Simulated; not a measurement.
**C6H12 (cis-4-Methyl-2-pentene) at SVWN5/6-31G(d) (spherical functions)**

What is the energy change on altering one bond length of C6H12 (cis-4-Methyl-2-pentene) at SVWN5/6-31G* (spherical functions)? 

The calculation is run with an electronic-structure code.

29 further runs of the same task are left out: 29 set aside as unsound or not needed. Runs told in other sessions of the task aren't counted.

**1. Starting point**

C6H12 has 18 atoms, charge 0, and is taken as a singlet. SMILES: `C/C=C\C(C)C`. Geometry: relaxed at PBE0-D4/def2-TZVP. This is one conformer, not always the lowest.

Some bond lengths: C1–C2 1.491 Å, C2–C3 1.330 Å, C3–C4 1.497 Å, C4–C5 1.526 Å, C4–C6 1.526 Å, C1–H7 1.095 Å, C1–H8 1.090 Å, C1–H9 1.095 Å, C2–H10 1.088 Å, C3–H11 1.090 Å, C4–H12 1.094 Å, C5–H13 1.093 Å, C5–H14 1.094 Å, C5–H15 1.092 Å, C6–H16 1.094 Å, C6–H17 1.092 Å. Some angles: C1–C2–C3 127.7°, C2–C3–C4 128.2°, C3–C4–C5 110.3°, C3–C4–C6 110.3°, C5–C4–C6 110.7°, C1–C2–H10 115.1°, C3–C2–H10 117.2°, C2–C1–H7 110.7°, C2–C1–H8 112.9°, C2–C1–H9 110.7°.

**2. The energy at SVWN5/6-31G(d) (spherical functions)**

Input file molecule.yaml:

```yaml
crystal:
  periodic: [false, false, false]
  atoms:
    - {symbol: C, position_ang: [1.246440, -1.936650, -0.997750]}
    - {symbol: C, position_ang: [1.663220, -0.680150, -0.310810]}
    - {symbol: C, position_ang: [0.880010, 0.277490, 0.176940]}
    - {symbol: C, position_ang: [-0.615120, 0.345760, 0.164700]}
    - {symbol: C, position_ang: [-1.082920, 1.569170, -0.619110]}
    - {symbol: C, position_ang: [-1.155190, 0.380110, 1.591960]}
    - {symbol: H, position_ang: [1.670340, -1.985420, -2.005930]}
    - {symbol: H, position_ang: [0.164380, -2.034520, -1.084530]}
    - {symbol: H, position_ang: [1.621320, -2.813910, -0.460770]}
    - {symbol: H, position_ang: [2.737830, -0.546660, -0.204310]}
    - {symbol: H, position_ang: [1.364960, 1.131200, 0.650620]}
    - {symbol: H, position_ang: [-1.014530, -0.545910, -0.327910]}
    - {symbol: H, position_ang: [-2.174290, 1.634770, -0.627320]}
    - {symbol: H, position_ang: [-0.697160, 2.487970, -0.166630]}
    - {symbol: H, position_ang: [-0.733000, 1.534310, -1.652960]}
    - {symbol: H, position_ang: [-0.771760, 1.253440, 2.128650]}
    - {symbol: H, position_ang: [-0.857590, -0.510650, 2.149170]}
    - {symbol: H, position_ang: [-2.246940, 0.439640, 1.595970]}
basis:
  gaussian:
    orbitals: 6-31G_st_-spherical.json
total_charge: 0
hamiltonian:
  xc: {name: SVWN5}
accuracy: high
output: {orbitals: {seedname: orbitals}}
```

The basis set 6-31G* is read from a file made from the Basis Set Exchange's data (not shown).

Started as:

```
dft run molecule.yaml --threads 1 --pin off --max-ram 3480MiB --events-out events.jsonl --progress --plain --runs-dir runs
```

Standard output:

```text
Warning: RAYON_NUM_THREADS=1 ignored (pool sized by the plan → 1); use --threads N
Functional definition: SVWN5
  name "SVWN5"
  exchange = slater_x
  correlation = vwn5_c
2809 factors; integrals over basis functions are off by at most 3.1e-9 eV
mean field evaluation 1: about -6339.7245 eV, gradient 8.0e1 eV
mean field evaluation 2: about -6321.9172 eV, gradient 1.1e2 eV
mean field evaluation 4: about -6355.7180 eV, gradient 1.1e1 eV
mean field evaluation 8: about -6356.0271 eV, gradient 1.2e-1 eV
mean field evaluation 16: about -6356.0271 eV, gradient 1.9e-5 eV
mean field -6356.02710869 eV, -233.5796879744 hartree, gradient 2.2e-8 eV, S^2 0.000000; 0 other end points of the search recorded, 0 dependent functions left out
reference -6356.02711157 eV, -233.5796880803 hartree; 24, 24 occupied and 84, 84 virtual orbitals, 2809 factors
Total energy: -6356.02711157 eV, -233.5796880803 hartree
```

Wall time 9.6 s (1 thread of Arm Neoverse V1, shared host); peak memory 0.36 GiB.

**3. The distorted shape at the same level**

Input file job.yaml:

```yaml
crystal:
  periodic: [false, false, false]
  atoms:
    - {symbol: C, position_ang: [1.034505, -1.912267, -0.493695]}
    - {symbol: C, position_ang: [1.451285, -0.655767, 0.193245]}
    - {symbol: C, position_ang: [0.668075, 0.301873, 0.680995]}
    - {symbol: C, position_ang: [-0.827055, 0.370143, 0.668755]}
    - {symbol: C, position_ang: [-1.294855, 1.593553, -0.115055]}
    - {symbol: C, position_ang: [-1.367125, 0.404493, 2.096015]}
    - {symbol: H, position_ang: [1.670340, -1.985420, -2.005930]}
    - {symbol: H, position_ang: [-0.047555, -2.010137, -0.580475]}
    - {symbol: H, position_ang: [1.409385, -2.789527, 0.043285]}
    - {symbol: H, position_ang: [2.525895, -0.522277, 0.299745]}
    - {symbol: H, position_ang: [1.153025, 1.155583, 1.154675]}
    - {symbol: H, position_ang: [-1.226465, -0.521527, 0.176145]}
    - {symbol: H, position_ang: [-2.386225, 1.659153, -0.123265]}
    - {symbol: H, position_ang: [-0.909095, 2.512353, 0.337425]}
    - {symbol: H, position_ang: [-0.944935, 1.558693, -1.148905]}
    - {symbol: H, position_ang: [-0.983695, 1.277823, 2.632705]}
    - {symbol: H, position_ang: [-1.069525, -0.486267, 2.653225]}
    - {symbol: H, position_ang: [-2.458875, 0.464023, 2.100025]}
basis:
  gaussian: {orbitals: 6-31G_st_-spherical.json}
hamiltonian: {xc: {name: SVWN5}}
accuracy: high
output: {orbitals: {seedname: orbitals}}
```

The basis set 6-31G* is read from a file made from the Basis Set Exchange's data (not shown).

Started as:

```
dft run job.yaml --threads 1 --pin off --max-ram 3480MiB --events-out events.jsonl --progress --plain --runs-dir runs
```

Standard output:

```text
Warning: RAYON_NUM_THREADS=1 ignored (pool sized by the plan → 1); use --threads N
[... 4 set-up lines as earlier in the session ...]
2811 factors; integrals over basis functions are off by at most 3.0e-9 eV
mean field evaluation 1: about -6336.7801 eV, gradient 8.1e1 eV
mean field evaluation 2: about -6310.4365 eV, gradient 1.2e2 eV
mean field evaluation 4: about -6353.6568 eV, gradient 1.5e1 eV
mean field evaluation 8: about -6354.2104 eV, gradient 2.9e-1 eV
mean field evaluation 16: about -6354.2106 eV, gradient 3.0e-5 eV
mean field -6354.21061913 eV, -233.5129332143 hartree, gradient 4.6e-8 eV, S^2 0.000000; 0 other end points of the search recorded, 0 dependent functions left out
reference -6354.21062217 eV, -233.5129333261 hartree; 24, 24 occupied and 84, 84 virtual orbitals, 2811 factors
Total energy: -6354.21062217 eV, -233.5129333261 hartree
```

Wall time 9.6 s (1 thread of Arm Neoverse V1, shared host); peak memory 0.36 GiB.

**4. Results**

Level: SVWN5/6-31G* (spherical functions).

| quantity | value |
| --- | --- |
| first shape: total energy | -233.57969 Eh |
| first shape: HOMO energy | -5.60 eV |
| first shape: LUMO energy | -0.02 eV |
| first shape: HOMO–LUMO gap | 5.58 eV |
| distorted shape: total energy | -233.51293 Eh |
| distorted shape: HOMO energy | -5.64 eV |
| distorted shape: LUMO energy | -1.15 eV |
| distorted shape: HOMO–LUMO gap | 4.49 eV |
| energy change with the C1–H7 bond stretched from 1.095 to 1.642 Å | 1.816 eV |

In words: With the C1–H7 bond stretched from 1.095 to 1.642 Å the energy rises by 1.82 eV (42 kcal/mol). The first shape isn't relaxed at this level, so the change isn't measured from a minimum.
